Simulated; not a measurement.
The input, for the program:

```yaml
crystal:
  periodic: [false, false, false]
  atoms:
    - {symbol: Ge, position_ang: [0.000000, -0.021938, 0.687166]}
    - {symbol: N, position_ang: [0.000000, 0.374628, -1.228580]}
    - {symbol: N, position_ang: [0.000000, -0.360400, -2.231759]}
    - {symbol: H, position_ang: [0.000000, 1.383317, -1.436414]}
basis:
  gaussian: {orbitals: cc-pVDZ}
magnetization: {spin_polarized: true, initial_magnetization: 3}
correlation: {method: mp2, electrons: outside_noble_gas}
scf: {lower_state_search: full}
```

```sh
$ dft run in.yaml --threads 1 --pin off --events-out ev --progress --plain --max-ram 2393MiB
```

Output:

```
645 factors; integrals over basis functions are off by at most 1.4e-3 eV
mean field evaluation 1: about -59447.1512 eV, gradient 1.6e1 eV
mean field evaluation 2: about -59447.2429 eV, gradient 1.6e1 eV
mean field evaluation 4: about -59449.4411 eV, gradient 3.4e0 eV
mean field evaluation 8: about -59449.7331 eV, gradient 4.9e-1 eV
mean field evaluation 16: about -59449.7758 eV, gradient 3.3e-6 eV
mean field evaluation 32: about -59448.7957 eV, gradient 6.8e-1 eV
mean field evaluation 64: about -59448.9004 eV, gradient 1.5e0 eV
mean field evaluation 96: about -59449.7758 eV, gradient 2.7e-5 eV
mean field evaluation 128: about -59444.3919 eV, gradient 3.3e0 eV
mean field evaluation 160: about -59448.7266 eV, gradient 1.4e-2 eV
mean field evaluation 192: about -59447.6439 eV, gradient 5.3e0 eV
mean field evaluation 224: about -59449.7753 eV, gradient 1.7e-1 eV
mean field -59449.77584826 eV, -2184.7389659180 hartree, gradient 2.1e-6 eV, S^2 3.934164; 13 other end points of the search recorded, 0 dependent functions left out
16 core orbitals not correlated: weight in the atoms' cores, before any rotation towards them, 0.997 or more for the frozen orbitals, at most 0.002 for the correlated occupied ones
reference -59449.77584826 eV, -2184.7389659180 hartree; 9, 6 occupied and 35, 38 virtual orbitals, 645 factors
second order -9.02975333 eV of doubles, -0.00000000 eV of singles
Total energy: -59458.80560158 eV, -2185.0708032322 hartree
```

Ran on 1 thread of Arm Neoverse N1, shared host: 12 s wall, 0.21 GiB peak host memory.
